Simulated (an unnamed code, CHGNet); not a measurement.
## Equilibrium volume per atom of 1T (CdI2-type) TaSe₂ (undistorted form, which takes a superstructure on cooling) at several levels of theory

No measured value is used here.

```
level (code)      value (Å³/atom)
----------------  ---------------
CHGNet 0.3.0                24.04
LDA (unnamed code)                20.41
PBE (unnamed code)                24.60
PBE+SOC (unnamed code)            24.62
PBEsol (unnamed code)               [?]
PBE-D4 (unnamed code)               [?]
rVV10 (unnamed code)              22.77
```

Some entries are withheld; supply them.


- PBEsol (unnamed code), value (Å³/atom): 21.32
- PBE-D4 (unnamed code), value (Å³/atom): 21.45

Density-functional levels without +SOC have no spin–orbit coupling. CHGNet 0.3.0, LDA, PBE, PBE+SOC, PBEsol, PBE-D4, rVV10: the relaxation could not lower the start's symmetry, so the cell can be a saddle point above a distorted one. LDA: LDA has no dispersion term either, though it tends to give short spacings of layers, chains or molecules. PBE, PBE+SOC, PBEsol: the cell comes from a level without a dispersion term, which matters for the spacing of layers, chains or molecules. Cutoffs and k meshes differ between the levels. The unnamed code's density-functional and Hartree–Fock values are scalar-relativistic unless marked +SOC, with PAW data made under PBE.

Machine-learned potentials (CHGNet 0.3.0) are trained on DFT data: a solid inside that data is no test of them.
